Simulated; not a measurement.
The input, for the program:

```yaml
crystal:
  periodic: [false, false, false]
  atoms:
    - {symbol: Zr, position_ang: [0.000000, 0.000000, 0.000000]}
    - {symbol: F, position_ang: [0.000000, 0.000000, -2.025600]}
    - {symbol: F, position_ang: [0.000000, 0.000000, 2.025600]}
basis:
  gaussian: {orbitals: def2-SVP}
magnetization: {spin_polarized: true, initial_magnetization: 6}
hamiltonian: {xc: {name: B3LYP}}
```

```sh
$ dft run in.yaml --threads 1 --pin off --events-out ev --progress --plain --max-ram 4096MiB --backend cpu
```

Q: Roughly how long does this take on 1 thread of AMD EPYC 7R13, shared host, and how much host memory?

A: 21 s wall and 0.19 GiB.

```
582 factors; integrals over basis functions are off by at most 6.6e-4 eV
mean field evaluation 1: about -6691.4587 eV, gradient 2.3e1 eV
mean field evaluation 2: about -6669.9572 eV, gradient 4.2e1 eV
mean field evaluation 4: about -6694.7794 eV, gradient 5.2e0 eV
mean field evaluation 8: about -6694.9520 eV, gradient 2.6e0 eV
mean field evaluation 16: about -6695.0218 eV, gradient 5.9e-3 eV
mean field evaluation 32: about -6696.9403 eV, gradient 2.5e-5 eV
mean field evaluation 64: about -6693.8046 eV, gradient 3.1e-2 eV
mean field evaluation 96: about -6696.6752 eV, gradient 2.6e-1 eV
mean field evaluation 128: about -6696.7242 eV, gradient 3.5e0 eV
mean field evaluation 160: about -6696.9356 eV, gradient 5.4e-1 eV
mean field -6696.94025794 eV, -246.1080151300 hartree, gradient 4.7e-6 eV, S^2 12.002918; 14 other end points of the search recorded, 0 dependent functions left out
reference -6696.94047548 eV, -246.1080231245 hartree; 18, 12 occupied and 41, 47 virtual orbitals, 582 factors
Total energy: -6696.94047548 eV, -246.1080231245 hartree
```
